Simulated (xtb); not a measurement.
# C3H4FN (SMILES N#CCCF) at GFN1-xTB

Aim: the vertical singlet–triplet gap of C3H4FN at GFN1-xTB, from 2 runs. 

The calculation is run with xtb 6.7.1.

5 further runs of the same task are left out: 5 set aside as unsound or not needed.

### 1 The system as given

The species is C3H4FN (9 atoms), meant as a singlet with charge 0. SMILES: `N#CCCF`. Geometry: relaxed at GFN2-xTB. This is one conformer, not always the lowest.

Bond lengths: N1–C2 1.142 Å, C2–C3 1.440 Å, C3–C4 1.530 Å, C4–F5 1.370 Å, C3–H6 1.094 Å, C3–H7 1.094 Å, C4–H8 1.095 Å, C4–H9 1.095 Å. Some angles: N1–C2–C3 179.7°, C2–C3–C4 110.7°, C3–C4–F5 109.4°, C2–C3–H6 109.1°, C2–C3–H7 109.1°, C4–C3–H6 109.7°, C4–C3–H7 109.7°, C3–C4–H8 111.5°, C3–C4–H9 111.5°, F5–C4–H8 107.1°.

### 2 Energy and forces at GFN1-xTB

Input file start.xyz:

```xyz
9
C3H4FN
N     -1.14814     1.96297     1.29365
C     -0.47617     1.10394     0.95433
C      0.36896     0.02163     0.51989
C     -0.08565    -0.50772    -0.84154
F      0.73681    -1.53258    -1.22767
H      1.40056     0.37937     0.45133
H      0.32870    -0.78256     1.26078
H     -1.10302    -0.91035    -0.79611
H     -0.02205     0.26529    -1.61467
```

Command:

```bash
$ xtb start.xyz --gfn 1 --json --grad --chrg 0 | tee run.log
```

The program printed, cut to the lines that bear on the results:

```text
* xtb version 6.7.1
[...]
          :  # basis functions                  28          :
[...]
          :  # electrons                        28          :
[...]
          :  Hamiltonian                  GFN1-xTB          :
[...]
          :  net charge                          0          :
          :  unpaired electrons                  0          :
[...]
   *** convergence criteria satisfied after 10 iterations ***
[...]
         ::                     SUMMARY                     ::
         :::::::::::::::::::::::::::::::::::::::::::::::::::::
         :: total energy             -16.793745776808 Eh    ::
         :: gradient norm              0.016209660885 Eh/a0 ::
         :: HOMO-LUMO gap              6.884318088475 eV    ::
         ::.................................................::
         :: SCC energy               -16.998007508169 Eh    ::
         :: -> electrostatic           0.035896782682 Eh    ::
         :: repulsion energy           0.206654239977 Eh    ::
         :: dispersion energy         -0.002392508617 Eh    ::
         :: halogen bond corr.         0.000000000000 Eh    ::
         :: add. restraining           0.000000000000 Eh    ::
         :: total charge              -0.000000000000 e     ::
         :::::::::::::::::::::::::::::::::::::::::::::::::::::
[...]
        14        2.0000           -0.4939313             -13.4406 (HOMO)
        15                         -0.2409373              -6.5562 (LUMO)
[...]
     #   Z sym  total        # sym  WBO       # sym  WBO       # sym  WBO
 ---------------------------------------------------------------------------
     1   7 N    3.006 --     2 C    2.872
     2   6 C    3.961 --     1 N    2.872     3 C    1.052
     3   6 C    3.996 --     2 C    1.052     4 C    0.978     7 H    0.951
                             6 H    0.951
     4   6 C    3.879 --     3 C    0.978     8 H    0.975     9 H    0.975
                             5 F    0.914
     5   9 F    1.005 --     4 C    0.914
     6   1 H    1.003 --     3 C    0.951
     7   1 H    1.003 --     3 C    0.951
     8   1 H    1.016 --     4 C    0.975
     9   1 H    1.015 --     4 C    0.975
 ---------------------------------------------------------------------------
[...]
          | TOTAL ENERGY              -16.793745776808 Eh   |
          | GRADIENT NORM               0.016209660885 Eh/α |
          | HOMO-LUMO GAP               6.884318088475 eV   |
           -------------------------------------------------
[...]
```

Standard error:

```text
normal termination of xtb
```

Wall time 0.055 s (1 thread of Intel Xeon Platinum 8175M at 2.50GHz (Skylake/Cascade Lake), shared host).

### 3 The triplet: energy and one-electron properties at GFN1-xTB

Input file xtb.inp:

```
$scc
   guess=gasteiger
$end
```

Input file coord:

```
$coord angs
    -1.1481400     1.9629700     1.2936500  N
    -0.4761700     1.1039400     0.9543300  C
     0.3689600     0.0216300     0.5198900  C
    -0.0856500    -0.5077200    -0.8415400  C
     0.7368100    -1.5325800    -1.2276700  F
     1.4005600     0.3793700     0.4513300  H
     0.3287000    -0.7825600     1.2607800  H
    -1.1030200    -0.9103500    -0.7961100  H
    -0.0220500     0.2652900    -1.6146700  H
$end
```

Command:

```bash
$ xtb coord --gfn 1 -u 2 --norestart --input xtb.inp --vfukui > run.log
```

The program printed:

```text
* xtb version 6.7.1
   ID    Z sym.   atoms
    1    7 N      1
    2    6 C      2-4
    3    9 F      5
    4    1 H      6-9

           -------------------------------------------------
          |                Calculation Setup                |
           -------------------------------------------------

          program call               : xtb coord --gfn 1 -u 2 --norestart --input xtb.inp --vfukui
          coordinate file            : coord
          omp threads                :                     1

using D3 CN
 sum q : -0.8881784D-15
 point charge moment (au)
     X       Y       Z
   0.1819  -0.2321  -0.0879  total (Debye):    0.782

           -------------------------------------------------
          |                 G F N 1 - x T B                 |
           -------------------------------------------------

      * Hamiltonian:
        H0-scaling (s, p, d)           1.850000    2.250000    2.000000
        zeta-weighting                 0.000000
      * Dispersion:
        s8                             2.400000
        a1                             0.630000
        a2                             5.000000
        s9                             0.000000
      * Repulsion:
        kExp                           1.500000
        rExp                           1.000000
      * Coulomb:
        alpha                          2.000000
        third order                    atomic
        anisotropic                    false
      * Halogen bond correction:
        rad-scale                      1.300000
        damping                        0.440000

          ...................................................
          :                      SETUP                      :
          :.................................................:
          :  # basis functions                  28          :
          :  # atomic orbitals                  28          :
          :  # shells                           18          :
          :  # electrons                        28          :
          :  # halogen bonds                     0          :
          :  max. iterations                   250          :
          :  Hamiltonian                  GFN1-xTB          :
          :  restarted?                      false          :
          :  GBSA solvation                  false          :
          :  PC potential                    false          :
          :  electronic temp.          300.0000000     K    :
          :  accuracy                    1.0000000          :
          :  -> integral cutoff          0.2500000E+02      :
          :  -> integral neglect         0.1000000E-07      :
          :  -> SCF convergence          0.1000000E-05 Eh   :
          :  -> wf. convergence          0.2000000E-04 e    :
          :  Broyden damping             0.4000000          :
          :  net charge                          0          :
          :  unpaired electrons                  2          :
          ...................................................

 iter      E             dE          RMSdq      gap      omega  full diag
   1    -16.7113635 -0.167114E+02  0.853E+00    0.18       0.0  T
   2    -16.7362322 -0.248687E-01  0.459E+00    0.23       1.0  T
   3    -16.7068024  0.294299E-01  0.197E+00    0.15       1.0  T
   4    -16.7202980 -0.134956E-01  0.104E+00    0.26       1.0  T
   5    -16.7406743 -0.203763E-01  0.235E-01    0.20       1.0  T
   6    -16.7412347 -0.560419E-03  0.773E-02    0.20       1.0  T
   7    -16.7413130 -0.782626E-04  0.154E-02    0.19       2.2  T
   8    -16.7413145 -0.152941E-05  0.870E-03    0.19       3.8  T
   9    -16.7413149 -0.409990E-06  0.423E-03    0.19       7.9  T
  10    -16.7413153 -0.346710E-06  0.853E-04    0.19      39.1  T
  11    -16.7413153 -0.128792E-07  0.426E-04    0.19      78.3  T
  12    -16.7413153 -0.699835E-09  0.125E-04    0.19     266.5  T
  13    -16.7413153 -0.702904E-10  0.569E-06    0.19    5860.8  T

   *** convergence criteria satisfied after 13 iterations ***

         #    Occupation            Energy/Eh            Energy/eV
      -------------------------------------------------------------
         1        2.0000           -0.8713041             -23.7094
       ...           ...                  ...                  ...
         9        2.0000           -0.5694942             -15.4967
        10        2.0000           -0.5264817             -14.3263
        11        2.0000           -0.5123045             -13.9405
        12        1.9415           -0.4911391             -13.3646
        13        1.5612           -0.4887327             -13.2991
        14        1.4972           -0.4884883             -13.2924
        15        0.9771           -0.2283968              -6.2150 (HOMO)
        16        0.0229           -0.2212688              -6.0210 (LUMO)
        17                         -0.1492622              -4.0616
        18                         -0.1350595              -3.6752
        19                         -0.1155829              -3.1452
        20                         -0.0852907              -2.3209
       ...                                ...                  ...
        28                          1.3371616              36.3860
      -------------------------------------------------------------
                  HL-Gap            0.0071280 Eh            0.1940 eV
             Fermi-level           -0.3566658 Eh           -9.7054 eV

 transition dipole moment (au) for excitation:          14          15
     X       Y       Z
   0.6690  -0.9336  -0.4612  total (au/Debye):    1.238   3.146
 dE (eV)             :    7.077
 oscillator strength :  0.37561E+00

 SCC (total)                   0 d,  0 h,  0 min,  0.019 sec
 SCC setup                      ...        0 min,  0.000 sec (  0.672%)
 Dispersion                     ...        0 min,  0.000 sec (  0.352%)
 classical contributions        ...        0 min,  0.000 sec (  0.114%)
 integral evaluation            ...        0 min,  0.003 sec ( 18.042%)
 iterations                     ...        0 min,  0.004 sec ( 23.288%)
 molecular gradient             ...        0 min,  0.006 sec ( 30.095%)
 printout                       ...        0 min,  0.005 sec ( 27.335%)

         :::::::::::::::::::::::::::::::::::::::::::::::::::::
         ::                     SUMMARY                     ::
         :::::::::::::::::::::::::::::::::::::::::::::::::::::
         :: total energy             -16.537053573899 Eh    ::
         :: gradient norm              0.403811374038 Eh/a0 ::
         :: HOMO-LUMO gap              0.193961918976 eV    ::
         ::.................................................::
         :: SCC energy               -16.741315305259 Eh    ::
         :: -> electrostatic           0.033533297961 Eh    ::
         :: repulsion energy           0.206654239977 Eh    ::
         :: dispersion energy         -0.002392508617 Eh    ::
         :: halogen bond corr.         0.000000000000 Eh    ::
         :: add. restraining           0.000000000000 Eh    ::
         :: total charge               0.000000000000 e     ::
         :::::::::::::::::::::::::::::::::::::::::::::::::::::

Fukui index Calculation

Run single point for reduced species

 iter      E             dE          RMSdq      gap      omega  full diag
   1    -17.0687008 -0.170687E+02  0.186E+00    0.19       0.0  T
   2    -17.0917290 -0.230282E-01  0.674E-01    0.43       1.0  T
   3    -17.0926740 -0.944965E-03  0.588E-01    0.31       1.0  T
   4    -17.0935902 -0.916277E-03  0.201E-01    0.38       1.0  T
   5    -17.0938163 -0.226038E-03  0.117E-01    0.33       1.0  T
   6    -17.0940546 -0.238277E-03  0.194E-02    0.36       1.7  T
   7    -17.0940619 -0.732605E-05  0.346E-03    0.36       9.6  T
   8    -17.0940617  0.198082E-06  0.418E-03    0.36       8.0  T
   9    -17.0940620 -0.275042E-06  0.453E-04    0.36      73.5  T
  10    -17.0940620 -0.147138E-08  0.916E-05    0.36     364.1  T
  11    -17.0940620 -0.146493E-09  0.544E-06    0.36    6124.6  T
     SCC iter.                  ...        0 min,  0.004 sec
     gradient                   ...        0 min,  0.006 sec

Run single point for oxidized species

 iter      E             dE          RMSdq      gap      omega  full diag
   1    -16.3303178 -0.163303E+02  0.208E+00    7.08       0.0  T
   2    -16.2820880  0.482298E-01  0.201E+00    5.50       1.0  T
   3    -16.3720991 -0.900111E-01  0.104E+00    6.78       1.0  T
   4    -16.3813849 -0.928579E-02  0.525E-01    6.78       1.0  T
   5    -16.3819169 -0.532005E-03  0.250E-01    6.80       1.0  T
   6    -16.3820374 -0.120428E-03  0.159E-01    6.74       1.0  T
   7    -16.3825073 -0.469984E-03  0.249E-02    6.77       1.3  T
   8    -16.3825188 -0.114184E-04  0.798E-03    6.77       4.2  T
   9    -16.3825192 -0.490428E-06  0.346E-03    6.77       9.6  T
  10    -16.3825192  0.276967E-07  0.290E-03    6.77      11.5  T
  11    -16.3825193 -0.125617E-06  0.190E-03    6.77      17.6  T
  12    -16.3825194 -0.878094E-07  0.225E-04    6.77     148.0  T
  13    -16.3825194 -0.465015E-10  0.186E-04    6.77     179.0  T
  14    -16.3825194 -0.671186E-09  0.857E-05    6.77     388.9  T
     SCC iter.                  ...        0 min,  0.004 sec
     gradient                   ...        0 min,  0.006 sec

Fukui functions:
     #        f(+)     f(-)     f(0)
     1N       0.331    0.245    0.288
     2C       0.123    0.149    0.136
     3C       0.019    0.004    0.011
     4C       0.004    0.023    0.013
     5F       0.089    0.124    0.106
     6H       0.101    0.105    0.103
     7H       0.101    0.105    0.103
     8H       0.116    0.123    0.120
     9H       0.116    0.123    0.120
           -------------------------------------------------
          |                Property Printout                |
           -------------------------------------------------

    * Orbital Energies and Occupations

         #    Occupation            Energy/Eh            Energy/eV
      -------------------------------------------------------------
         1        2.0000           -0.8713041             -23.7094
       ...           ...                  ...                  ...
         3        2.0000           -0.7003505             -19.0575
         4        2.0000           -0.6642702             -18.0757
         5        2.0000           -0.6185742             -16.8323
         6        2.0000           -0.6147559             -16.7284
         7        2.0000           -0.5945968             -16.1798
         8        2.0000           -0.5743964             -15.6301
         9        2.0000           -0.5694942             -15.4967
        10        2.0000           -0.5264817             -14.3263
        11        2.0000           -0.5123045             -13.9405
        12        1.9415           -0.4911391             -13.3646
        13        1.5612           -0.4887327             -13.2991
        14        1.4972           -0.4884883             -13.2924
        15        0.9771           -0.2283968              -6.2150 (HOMO)
        16        0.0229           -0.2212688              -6.0210 (LUMO)
        17                         -0.1492622              -4.0616
        18                         -0.1350595              -3.6752
        19                         -0.1155829              -3.1452
        20                         -0.0852907              -2.3209
        21                         -0.0459990              -1.2517
        22                          0.0805630               2.1922
        23                          0.1376696               3.7462
        24                          0.1820904               4.9549
        25                          0.2962699               8.0619
        26                          0.2992827               8.1439
       ...                                ...                  ...
        28                          1.3371616              36.3860
      -------------------------------------------------------------
                  HL-Gap            0.0071280 Eh            0.1940 eV
             Fermi-level           -0.3566658 Eh           -9.7054 eV

  Mulliken/CM5 charges         n(s)   n(p)   n(d)
     1N    -0.28038 -0.40900   1.660  3.620  0.000
     2C     0.12202  0.23414   1.028  2.850  0.000
     3C    -0.03499 -0.13103   1.042  2.993  0.000
     4C     0.21268  0.12942   1.053  2.734  0.000
     5F    -0.26082 -0.29150   1.827  5.434  0.000
     6H     0.08361  0.14049   0.916  0.000  0.000
     7H     0.08363  0.14047   0.916  0.000  0.000
     8H     0.03715  0.09352   0.963  0.000  0.000
     9H     0.03711  0.09348   0.963  0.000  0.000

Wiberg/Mayer (AO) data.
largest (>0.10) Wiberg bond orders for each atom

 ---------------------------------------------------------------------------
     #   Z sym  total        # sym  WBO       # sym  WBO       # sym  WBO
 ---------------------------------------------------------------------------
     1   7 N    1.989 --     2 C    1.856
     2   6 C    3.182 --     1 N    1.856     3 C    1.121
     3   6 C    3.907 --     2 C    1.121     6 H    0.915     7 H    0.914
                             4 C    0.897
     4   6 C    3.806 --     9 H    0.959     8 H    0.959     5 F    0.906
                             3 C    0.897
     5   9 F    1.016 --     4 C    0.906
     6   1 H    0.974 --     3 C    0.915
     7   1 H    0.974 --     3 C    0.914
     8   1 H    1.038 --     4 C    0.959
     9   1 H    1.038 --     4 C    0.959
 ---------------------------------------------------------------------------

Topologies differ in total number of bonds
Writing topology from bond orders to xtbtopo.mol

 dipole moment from electron density (au)
     X       Y       Z
   0.4827  -0.6569  -0.2949  total (Debye):    2.203

           -------------------------------------------------
          | TOTAL ENERGY              -16.537053573899 Eh   |
          | GRADIENT NORM               0.403811374038 Eh/α |
          | HOMO-LUMO GAP               0.193961918976 eV   |
           -------------------------------------------------

------------------------------------------------------------------------
------------------------------------------------------------------------
 total:
 * wall-time:     0 d,  0 h,  0 min,  0.059 sec
 *  cpu-time:     0 d,  0 h,  0 min,  0.059 sec
 * ratio c/w:     0.999 speedup
 SCF:
 * wall-time:     0 d,  0 h,  0 min,  0.019 sec
 *  cpu-time:     0 d,  0 h,  0 min,  0.019 sec
 * ratio c/w:     1.000 speedup
```

Standard error:

```text
normal termination of xtb
```

Wall time 0.088 s (1 thread of Intel Xeon Platinum 8175M at 2.50GHz (Skylake/Cascade Lake), shared host).

Atomic charges (e):

| atom | Mulliken | CM5 |
| --- | --- | --- |
| N1 | -0.280 | -0.409 |
| C2 | +0.122 | +0.234 |
| C3 | -0.035 | -0.131 |
| C4 | +0.213 | +0.129 |
| F5 | -0.261 | -0.291 |
| H6 | +0.084 | +0.140 |
| H7 | +0.084 | +0.140 |
| H8 | +0.037 | +0.094 |
| H9 | +0.037 | +0.093 |

### 4 Summary of results

At GFN1-xTB:

| quantity | value |
| --- | --- |
| singlet: total energy | -16.79375 Eh |
| singlet: dipole moment | 1.59 D |
| singlet: HOMO energy | -13.44 eV |
| singlet: LUMO energy | -6.56 eV |
| singlet: HOMO–LUMO gap | 6.88 eV |
| singlet: dispersion energy | -6.28 kJ/mol |
| singlet: largest force on an atom | 0.624 eV/Å |
| triplet: total energy | -16.53705 Eh |
| triplet: dipole moment | 2.20 D |
| triplet: HOMO energy (partly filled) | -6.21 eV |
| triplet: LUMO energy | -6.02 eV |
| triplet: dispersion energy | -6.28 kJ/mol |
| vertical energy of the triplet above the singlet | 6.985 eV |

**Reading.** The method runs without spin polarisation, so open shells lack the exchange term that lowers high spin: such gaps come out too high and can have the wrong sign. The largest force (singlet) is 0.62 eV/Å: the shape isn't a stationary point for this species at this level. At this shape the triplet lies 6.98 eV (674 kJ/mol) above the singlet. Mulliken charges (singlet) run from -0.29 on N1 to +0.21 on C4.
